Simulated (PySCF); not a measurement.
Ligands exchanged one at a time, C F-H. All species are isolated molecules in the gas phase. Strings in code marks are SMILES.

Computed with PySCF with B3LYP-D3(BJ)/def2-TZVP. All candidates: neutral, multiplicity 1. B3LYP has the VWN-RPA correlation part, as in Gaussian. Delta-SCF ions had no search for a lower state. Excitations are Tamm–Dancoff values on a coarser integration grid. The basis has no diffuse functions, so Rydberg states are missing or too high.

* **brightest of the four lowest singlets (TDA)**: 11.70 eV
* **S1 excitation (TDA)**: 11.70 eV
* **vertical ionisation energy (Delta-SCF)**: 14.38 eV

**Question.** Identify which member has these values.
A) `FCF`
B) `FC(F)F`
C) `CF`
D) `FC(F)(F)F`

**Answer.** B, `FC(F)F`. The others give `FC(F)(F)F`: 14.47 eV, 13.13 eV, 15.46 eV; `CF`: 9.97 eV, 9.52 eV, 13.03 eV; `FCF`: 9.85 eV, 9.85 eV, 13.00 eV
